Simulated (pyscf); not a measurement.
O=CrH(=O)–OH -> O=Cr(=O)=O + hydrogen (H₂), an elimination (singlet surface; Cr–H, H–O broken, H–H formed). Single points on ωB97X-D3(BJ)/def2-SVP structures (PySCF, gas phase). Energies in kcal/mol from the reactant's lowest minimum found.

AM1 to PM7: differences of heats of formation from MOPAC, which are fitted to 298 K values and so differ in kind from electronic energies by zero-point and thermal terms. 

Task: Quick PM7 single points give ΔE‡ = 24.4 kcal/mol and ΔE = -4.3 kcal/mol. What does ωB97M-D3(BJ)/def2-TZVP give, and how far is the quick result from it?

Result: ωB97M-D3(BJ)/def2-TZVP gives ΔE‡ = 44.0 kcal/mol and ΔE = +51.1 kcal/mol. PM7 lies 19.6 kcal/mol under it in the barrier and 55.4 kcal/mol under it in the reaction energy, so on this step it does not hold to within 3.0 kcal/mol. ωB97M-D3(BJ)/def2-TZVP has limits of its own. On the product side the descent ends in an adduct with a Cr–H contact, 17.2 kcal/mol under the separated species and 10.5 kcal/mol under the saddle at ωB97X-D3(BJ)/def2-TZVP. At ωB97M-D3(BJ) the saddle lies under the separated products, which points to a path from their complex (located at ωB97X-D3(BJ) alone), and parting the products costs more than the saddle. One saddle was located; it need not be the lowest between these sides.
